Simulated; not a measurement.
## hcp Re: work function of the (10-10) face by level of theory

No measured value is used here.

```json
[
 {"level (code)": "PBE", "value (eV)": "4.69"},
 {"level (code)": "PBEsol", "value (eV)": "4.80"},
 {"level (code)": "r²SCAN", "value (eV)": "4.71"},
 {"level (code)": "HSE06", "value (eV)": "4.71"}
]
```

Density-functional levels without +SOC have no spin–orbit coupling. Computed faces are unreconstructed. The slabs have 10 atomic layers under PBE and HSE06 and 12 under PBEsol and r²SCAN, so the smallest differences between levels may come from slab thickness. HSE06: exact exchange on metals is sensitive to the k mesh and can open a false gap. HSE06: the run warned that the count of filled bands differs between k points. Values are at the level's own relaxed cell; HSE06 at the r²SCAN cell. The program's density-functional and Hartree–Fock values are scalar-relativistic unless marked +SOC, with PAW data made under PBE.

The program is a quantum-chemistry and plane-wave code.
